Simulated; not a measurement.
Reaction: C2H4N (SMILES C=N[CH2], doublet) → C2H4N (SMILES C1C[N]1, doublet)
Each species at its own B3LYP-D3(BJ)/def2-TZVP minimum.

Property: isomerisation energy (electronic), in kcal/mol. Open shells are spin-unrestricted; no spin-orbit coupling. CBS(X,Y): correlation extrapolated as X^-3, Hartree-Fock from the larger set. A bracket is a step between two methods taken in the basis named. Functionals run without relativity, which enters their misses. Double hybrids freeze cores in their MP2 part. 'core' is core correlation in cc-pwCVTZ, 'X2C' scalar relativity in cc-pVTZ-DK, both at CCSD(T). The UHF reference of C2H4N ([CH2]N=C, doublet) is spin-contaminated (<S^2> up to 0.21 over the pure value in the sets run).

CCSD(T)/CBS(cc-pVTZ,cc-pVQZ) + [CCSDT(Q) - CCSD(T)]/cc-pVDZ + core + X2C gives 15.7 kcal/mol.

Task: How far off this value is PBE/def2-TZVPD, in which direction, and how far these levels: r2SCAN/def2-TZVPD, B3LYP/def2-TZVPD, PBE0/def2-TZVPD, B2PLYP/def2-TZVPD, CCSD(T)/CBS(cc-pVTZ,cc-pVQZ) + core + X2C?

Result: PBE gives 14.5 kcal/mol, 1.2 kcal/mol below it. Differences of the others: r2SCAN/def2-TZVPD -0.9; B3LYP/def2-TZVPD 2.0; PBE0/def2-TZVPD -2.9; B2PLYP/def2-TZVPD 0.5; CCSD(T)/CBS(cc-pVTZ,cc-pVQZ) + core + X2C -0.5 kcal/mol.
